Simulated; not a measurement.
Species: BNH, charge 0, multiplicity 2. SMILES: [B]=N
Geometry from a B3LYP-D3(BJ)/def2-TZVP optimisation:
```xyz
3

B      0.0000     0.0000    -0.8356
N      0.0000     0.0000     0.3981
H      0.0000     0.0000     1.3912
```
Charge 0, spin multiplicity 2.

Wanted: enthalpy of formation at 298 K, in kcal/mol. Conventions: dispersion terms only where a functional's name holds one; LANL2DZ all-electron up to Ne; frozen cores in correlated levels; non-relativistic; no spin-orbit coupling; open shells spin-unrestricted. CBS(X,Y): correlation extrapolated as X^-3; Hartree-Fock from the larger set. First-principles rows: single points at B3LYP-D3(BJ) geometries, with unscaled harmonic terms from B3LYP/6-31G* at its own minima, enthalpies of formation by atomisation with measured atoms.

```csv
species,coefficient,"E at B3LYP/LANL2DZ, Eh","E at B3LYP/def2-TZVPD, Eh","H(298 K) - E, kcal/mol"
[B]=N (BNH),+1,-80.10929,-80.15352,12.00
B atom,-1,-24.65980,-24.66397,-
H atom,-1,-0.49891,-0.50215,-
N atom,-1,-54.59599,-54.60405,-
```

The atoms take no thermal term, since their enthalpies of formation at 0 K are used: the result is the sum of coefficient times E, plus the molecule's thermal term, plus number times (enthalpy of formation minus H(298) - H(0)) over the atoms. Measured values of the atoms (G2/97 table in ASE), kcal/mol:

```
atom  number  enthalpy of formation of the gas at 0 K  H(298) - H(0) of the element's standard state
----  ------  ---------------------------------------  ---------------------------------------------
B          1                                   136.20                                           0.29
H          1                                    51.63                                           1.01
N          1                                   112.53                                           1.04
```

Coupled cluster is a level with limits of its own, used here on species with T1 under 0.025 (0.045 for open shells) and stable references: CCSD(T)/CBS(aug-cc-pVTZ,aug-cc-pVQZ). Value to compare with, CCSD(T)/CBS(aug-cc-pVTZ,aug-cc-pVQZ): 74.5 kcal/mol. 1 Eh = 627.5095 kcal/mol.

Work the quantity out at each level, and compare with CCSD(T)/CBS(aug-cc-pVTZ,aug-cc-pVQZ).


- B3LYP/LANL2DZ: the sum of coefficient times E is -0.35459 Eh, or -222.51 kcal/mol; the thermal terms add 12.00; the atoms' measured terms add 298.02. Result: 87.5 kcal/mol. Its difference against CCSD(T)/CBS(aug-cc-pVTZ,aug-cc-pVQZ) is 13.0 kcal/mol.
- B3LYP/def2-TZVPD: the sum of coefficient times E is -0.38335 Eh, or -240.56 kcal/mol; the thermal terms add 12.00; the atoms' measured terms add 298.02. Result: 69.5 kcal/mol. Its difference against CCSD(T)/CBS(aug-cc-pVTZ,aug-cc-pVQZ) is -5.0 kcal/mol.
